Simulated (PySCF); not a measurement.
Diamond-structure Si: correlation energy from several methods in one and the same small orbital space (PySCF; 2 atoms at the zone centre, 8 electrons in 17 orbitals, empty ones MP2 natural orbitals of a TZ basis, lattice constant set to 6.2445 Å). Its volume lies 52 % above that of the crystal's usual cell. It tests the methods against each other and lies far from the crystal's limit.

```json
[
 {"method": "MP2", "E_corr (eV per atom)": "-1.5404", "share of full CI (%)": "61.7", "error (meV)": "955"},
 {"method": "CCSD", "E_corr (eV per atom)": "-2.4455", "share of full CI (%)": "98.0", "error (meV)": "50"},
 {"method": "CCSD(T)", "E_corr (eV per atom)": "-2.4539", "share of full CI (%)": "98.3", "error (meV)": "42"},
 {"method": "CCSDT", "E_corr (eV per atom)": "-2.4585", "share of full CI (%)": "98.5", "error (meV)": "37"},
 {"method": "CCSDT(Q)", "E_corr (eV per atom)": "-2.4747", "share of full CI (%)": "99.2", "error (meV)": "21"},
 {"method": "CCSDTQ", "E_corr (eV per atom)": "-2.4944", "share of full CI (%)": "100.0", "error (meV)": "1"},
 {"method": "full CI", "E_corr (eV per atom)": "-2.4955", "share of full CI (%)": "100.0", "error (meV)": "0"}
]
```

The Hartree–Fock determinant has a weight of 0.74 in the full CI state.

MP2, (T) and (Q) use filled levels shifted down by the Madelung term, which in so small a cell (10.6 eV) is even larger than the gap at the zone centre (10.1 eV), so these rows hang on it.
